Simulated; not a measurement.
Input file:

```yaml
crystal:
  periodic: [false, false, false]
  atoms:
    - {symbol: Co, position_ang: [0.000000, 0.000000, 0.000000]}
    - {symbol: Si, position_ang: [0.000000, 0.000000, 2.357600]}
basis:
  gaussian: {orbitals: STO-3G}
total_charge: 1
magnetization: {spin_polarized: false, initial_magnetization: 6}
correlation: {active_space: {window: {electrons: 9, orbitals: 8}}}
```

```sh
$ dft run in.yaml --threads 1 --pin off --events-out ev --progress --plain --max-ram 2393MiB
```

One thing in this input was set wrong on purpose, beside settings that are merely unusual. What is the gravest fault, and what does the program do?

Impossible active window. How the run ends: stopped by an error.
```
242 factors; integrals over basis functions are off by at most 4.3e-4 eV
mean field evaluation 1: about -44944.7816 eV, gradient 2.4e1 eV
mean field evaluation 2: about -44944.8560 eV, gradient 2.4e1 eV
mean field evaluation 4: about -44931.3995 eV, gradient 3.6e1 eV
mean field evaluation 8: about -44948.4669 eV, gradient 2.5e-2 eV
mean field evaluation 16: about -44948.4691 eV, gradient 1.8e-1 eV
mean field evaluation 32: about -44948.3848 eV, gradient 2.2e-2 eV
mean field evaluation 64: about -44949.1079 eV, gradient 9.0e-7 eV
mean field evaluation 96: about -44949.0981 eV, gradient 3.8e-1 eV
mean field evaluation 128: about -44949.1073 eV, gradient 7.7e-2 eV
mean field evaluation 160: about -44949.0790 eV, gradient 8.1e-1 eV
mean field evaluation 192: about -44948.9075 eV, gradient 1.4e-1 eV
mean field evaluation 224: about -44948.4593 eV, gradient 6.2e-6 eV
mean field -44949.10790014 eV, -1651.8492477307 hartree, gradient 1.3e-6 eV, S^2 12.000000; 24 other end points of the search recorded, 0 dependent functions left out
reference -44949.10790014 eV, -1651.8492477307 hartree; 23, 17 occupied and 4, 10 virtual orbitals, 242 factors
Error: 9 electrons in 8 orbitals form no window around the highest filled level of the reference
```

Run time: a run of the calculation behind this (2 atoms in its input) lasted 2.1 s of wall time on one thread of Arm Neoverse V1. The host was shared with other jobs. The program was a development build.
